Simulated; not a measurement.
# Which is lower?

Two relaxed structures of C3H6N (charge +1), singlet (PBE0-D4/def2-TZVP; forces vanish, vibrations not checked).

A:

C1  (-1.118, -0.165, -0.248)
C2  (0.225, 0.265, 0.026)
C3  (0.004, -1.150, 0.119)
N4  (1.042, 1.231, 0.121)
H5  (-1.459, -0.126, -1.279)
H6  (-1.880, 0.055, 0.495)
H7  (0.420, -1.778, -0.664)
H8  (0.000, -1.597, 1.110)
H9  (0.750, 2.189, -0.047)
H10  (2.016, 1.077, 0.367)
(Å)

B:

```tsv
atom	x (Å)	y (Å)	z (Å)
C1	-1.1150	-0.1883	-0.2449
C2	1.0292	1.2154	0.1194
C3	-0.0194	-1.1512	0.1134
N4	0.2190	0.2586	0.0254
H5	-1.4274	-0.1088	-1.2807
H6	-1.8512	0.0744	0.5073
H7	0.4354	-1.7462	-0.6715
H8	0.0116	-1.5630	1.1165
H9	0.6834	2.2288	-0.0664
H10	2.0639	1.0154	0.3850
```

Computed with an electronic-structure code (basis: def2-TZVPP); correlated methods freeze the cores. B3LYP uses VWN-RPA correlation.

Q: Which structure is lower at CCSD(T), and by how much? (Judge from chemistry; the value comes from the calculation.)

A: The calculation gives: A, by 44.9 kJ/mol (electronic energy, against the other). By their contacts, A is C₃H₆N ([NH2][C]1[CH2][CH2]1), total charge +1 and B is C₃H₆N ([CH2][N]1[CH2][CH2]1), total charge +1.

All methods give the same order:

```json
{"method": "PBE-D4", "E(B) − E(A) (kJ/mol)": "57.4"}
{"method": "r2SCAN-D4", "E(B) − E(A) (kJ/mol)": "60.5"}
{"method": "PBE0-D4", "E(B) − E(A) (kJ/mol)": "59.2"}
{"method": "B3LYP-D4", "E(B) − E(A) (kJ/mol)": "52.0"}
{"method": "wB97M-V", "E(B) − E(A) (kJ/mol)": "57.1"}
{"method": "HF", "E(B) − E(A) (kJ/mol)": "48.2"}
{"method": "MP2", "E(B) − E(A) (kJ/mol)": "47.7"}
{"method": "CCSD", "E(B) − E(A) (kJ/mol)": "46.0"}
{"method": "CCSD(T)", "E(B) − E(A) (kJ/mol)": "44.9"}
```

The T1 diagnostic stays at or below 0.014.

Labels in which every atom is bracketed show which atoms are joined, not bond orders.

For scale, one of the runs: CCSD(T)/def2-TZVPP, 208 basis functions, launched by `dft run in.yaml --threads 2 --pin off --events-out ev --progress --plain --max-ram 4352MiB`. The run took 74 s on 2 CPU threads of an Arm Neoverse V2 (shared host), with 2.9 GiB of host memory at its peak.
